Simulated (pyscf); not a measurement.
Single points on ωB97X-D3(BJ)/def2-SVP structures (PySCF, gas phase).

Task: PBE/def2-TZVP puts the barrier of HCl (SMILES Cl) + HS–Ta(Cl)(Cl)(Cl)–Cl (SMILES [SH][Ta]([Cl])([Cl])([Cl])[Cl]) → Cl–Ta(Cl)(Cl)(Cl)–Cl (SMILES [Cl][Ta]([Cl])([Cl])([Cl])[Cl]) + H₂S (SMILES S) (four-centre exchange; singlet surface; Cl–H, S–Ta broken, Cl–Ta, H–S formed) at 0.00 eV and the reaction energy at -0.27 eV, from the separated reactants. What do r²SCAN/def2-TZVP, B3LYP-D3(BJ)/def2-TZVP, ωB97M-D3(BJ)/def2-TZVP give on the same structures?

Result: r²SCAN: ΔE‡ = -0.05 eV, ΔE = -0.29 eV; B3LYP-D3(BJ): ΔE‡ = 0.03 eV, ΔE = -0.27 eV; ωB97M-D3(BJ): ΔE‡ = 0.13 eV, ΔE = -0.28 eV. PBE's barrier lies among them. Its reaction energy matches one of them and lies within 0.02 eV of the others. On the reactant side the descent ends in an adduct with a Cl–Ta contact at ωB97X-D3(BJ)/def2-TZVP. On the product side the descent ends in an adduct with a S–Ta contact at ωB97X-D3(BJ)/def2-TZVP. At r²SCAN the saddle lies under the separated reactants, which points to a path from their complex (located at ωB97X-D3(BJ) alone). What is counted as formed (Cl–Ta) is already present as a longer contact in the reactant adduct; forming that adduct is a step of its own. What is counted as broken (S–Ta) persists as a longer contact in the product adduct; parting that adduct is a step of its own. At ωB97X-D3(BJ)/def2-TZVP the saddle also lies under the separated reactants. This is the saddle that the search found; another between the same sides may lie lower. Elements past Kr carry the def2 core potentials, without spin-orbit coupling.
